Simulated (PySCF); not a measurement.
Identify the unknown among the candidates.

All candidates are C4H12N (charge +1).

* 1H NMR: chemical shifts (computed TMS as zero) by class: 4.18 (2 H), 3.50 (4 H), 1.78 (6 H) ppm [GIAO PBE0/pcSseg-1]
* NMR, other nuclei: isotropic shieldings of nuclei other than C and H, by class: 176 (1 N) ppm [GIAO PBE0/pcSseg-1]
* 13C NMR: chemical shifts (computed TMS as zero) by class: 50.7 (2 C), 15.4 (2 C) ppm [GIAO PBE0/pcSseg-1]
* Rotational structure: rotational constants A, B, C: 16.684, 2.054, 1.937 GHz [GFN2-xTB]

The electronic properties come from PySCF, for the isolated species, density fitting. Levels stand in brackets. One conformer (not necessarily the lowest) at the GFN2-xTB geometry, without solvent, vibrations or thermal averaging. NMR values are class means; diastereotopic atoms form classes of their own.

Question: Which candidate is it?
A. `C[NH2+]C(C)C`
B. `CCC[NH2+]C`
C. `CC[NH2+]CC`

Answer: C. It is `CC[NH2+]CC`. Numbering: `[CH3:1][CH2:2][NH2+:3][CH2:4][CH3:5]`. 4 carbons fall into 2 classes; from least to most shielded: sp3 carbon bound to nitrogen [C2/C4] (50.7 ppm, 2 C), methyl carbon [C1/C5] (15.4 ppm, 2 C). Hydrogen classes from least to most shielded: 2 H on an ammonium nitrogen, N3 (4.18 ppm), 4 H on 2 like atoms (sp3 carbon bound to nitrogen), C2/C4 (3.50 ppm), 6 H on 2 methyl carbons, C1/C5 (1.78 ppm, a mean of values up to 0.7 ppm apart in this geometry). The other shieldings belong to: 176 ppm, ammonium nitrogen [N3]. The optimised geometry has point group C2v and is an asymmetric top.

The others, at the same levels:
- `CCC[NH2+]C` fails: it has 4 carbon classes against 2; its computed 13C shifts are 58.6 (1 C), 37.6 (1 C), 26.8 (1 C), 12.0 (1 C) ppm and 1H shifts are 4.52 (2 H), 3.39 (3 H), 3.24 (2 H), 1.84 (2 H), 1.50 (3 H) ppm.
- `C[NH2+]C(C)C` fails: it has 3 carbon classes against 2; its computed 13C shifts are 61.0 (1 C), 34.9 (1 C), 21.8 (2 C) ppm, 1H shifts are 4.25 (2 H), 3.46 (1 H), 3.32 (3 H), 1.71 (6 H) ppm and rotational constant A is 7.295 GHz (against 16.684 GHz).

Each candidate is one conformer, not necessarily the lowest. Dipoles, sizes and rotational constants follow the conformer. The torsions of the flexible species, by atom-mapped SMILES:
- `[CH3:1][CH2:2][NH2+:3][CH2:4][CH3:5]`: C1–C2–N3–C4 180°, C2–N3–C4–C5 180°
- `[CH3:1][CH2:2][CH2:3][NH2+:4][CH3:5]`: C1–C2–C3–N4 180°, C2–C3–N4–C5 180°
- `[CH3:1][NH2+:2][CH:3]([CH3:4])[CH3:5]`: C1–N2–C3–C4 -70°

Timing: 3 timed runs behind this (PBE0/pcSseg-1 NMR shielding; inputs of 17 atoms) took 11 to 15 s of wall time each, on one thread of Arm Neoverse V2 (where recorded). Some hosts were shared with other jobs, which can slow a run.
